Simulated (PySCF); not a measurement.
These compounds are isomers of formula C3H4FN.

A. `N#CCCF`
B. `N1=C(CF)C1`
C. `C(/C=N\[H])=C\F`

Spectrum 1. $^{1}$H NMR (300 MHz, computed): δ 5.70 (dt, J = 54.7, 1.3 Hz, 2H), 1.59 (ddd, J = 1.5, 1.3, 1.0 Hz, 2H). $^{13}$C{$^{1}$H} NMR (computed): δ 178.0 (C, d, J = 30.5 Hz), 80.4 (CH2, d, J = 240.9 Hz), 22.3 (CH2, d, J = 2.0 Hz).

Spectrum 2. $^{1}$H NMR (300 MHz, computed): δ 9.92 (br s, 1H), 7.74 (dd, J = 10.1, 1.2 Hz, 1H), 7.06 (dd, J = 85.3, 12.5 Hz, 1H), 5.70 (ddd, J = 13.3, 12.5, 10.1 Hz, 1H). $^{13}$C{$^{1}$H} NMR (computed): δ 169.2 (CH, d, J = 361.1 Hz), 168.4 (CH, d, J = 5.9 Hz), 121.1 (CH, d, J = 7.3 Hz).

Spectrum 3. $^{1}$H NMR (300 MHz, computed): δ 4.50 (dt, J = 52.5, 8.8 Hz, 2H), 2.50 (td, J = 8.8, 6.7 Hz, 2H). $^{13}$C{$^{1}$H} NMR (computed): δ 119.5 (C, d, J = 19.3 Hz), 79.4 (CH2, d, J = 244.6 Hz), 19.8 (CH2, d, J = 29.9 Hz).

PySCF 2.14.0 with density-fitted response routines calculation with spin–spin couplings from B3LYP/pcJ-1, PBE0-D3(BJ)/def2-SVP geometry and GIAO PBE0/pcSseg-1 shieldings; one averaged value for each set of equivalent atoms, non-relativistic, gas phase, single conformer.

Scale: $^{1}$H (σ = 31.27 ppm) and $^{13}$C (σ = 184.41 ppm) vs TMS (reference shieldings calculated alike). Multiplet labels drop J under 1 Hz and among equivalent protons, and merge close values. Unscaled 3J(H,H) run several per cent high. Vicinal couplings that depend on rotamer populations or ring flexing (ring, CH–CH, X–H and H–F types) are those of the one conformer. One-bond C–F couplings are unscaled and too large by tens of Hz. Shifts are as computed. Against solution values, carbons near 30 ppm lie about +2 ppm off and those near 130 ppm about +5 ppm. Of 1211 compounds with measured shifts, 218 miss one by over three times the rms of a fit or turn the order of signals round; such compounds aren't used in these exercises. Across acyclic CH2–CH2 and CH–CH2 bonds, 3J(H,H) assumes equally populated rotamers. OH and NH positions are gas-phase values without hydrogen bonding to other molecules.

Problem. Which spectrum belongs to which compound?

Solution. 1–B, 2–C, 3–A.

- Spectrum 1 (B): 3 $^{13}$C signals; δC 80.4 is an sp3 CH2 bonded to F; δH 5.70 is the hydrogen on an sp3 CH2 bonded to F.
- Spectrum 2 (C): 3 $^{13}$C signals; δC 121.1 is an alkene CH; δH 9.92 is the hydrogen on an imine nitrogen.
- Spectrum 3 (A): 3 $^{13}$C signals; δC 119.5 is a nitrile carbon; δC 79.4 is an sp3 CH2 bonded to F.

Wall-clock times with 9 atoms in the input: PBE0/pcSseg-1 NMR shielding (3 runs), 4.7 to 8.1 s each; B3LYP/pcJ-1 indirect spin-spin coupling (3 runs), 17 to 29 s each. They ran on one thread of Arm Neoverse V2 (where recorded). This isn't a like-for-like benchmark. Some hosts were shared with other jobs.
